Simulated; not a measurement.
The gradient vanishes at this geometry of C2H4O, which is vinyl alcohol (SMILES C=CO, point group Cs). It was reached from a flat 2D drawing meant as acetaldehyde; a hydrogen moved from carbon to oxygen during the relaxation.

```xyz
7

C      0.7003    -0.5539     0.0010
C     -0.5622    -0.1127    -0.0004
O     -0.9802     1.1864    -0.0016
H      1.5551     0.1261     0.0013
H      0.9021    -1.6226     0.0018
H     -0.1941     1.7637    -0.0012
H     -1.4211    -0.7869    -0.0008
```
Charge 0, spin multiplicity 1.

Task: Is this stationary point a minimum or a saddle point for PBE-D3(BJ)/def2-TZVP, restricted? Give the evidence from the Hessian.

Result: Minimum. Vibrational wavenumbers (cm⁻¹): 471, 474, 689, 775, 932, 949, 1086, 1285, 1320, 1397, 1651, 3083, 3117, 3184, 3659. The finite-difference Hessian keeps the D3 coordination weights fixed. Another start of this set ends 10.2 kcal/mol lower at this level (the intended acetaldehyde, SMILES CC=O; Cs).
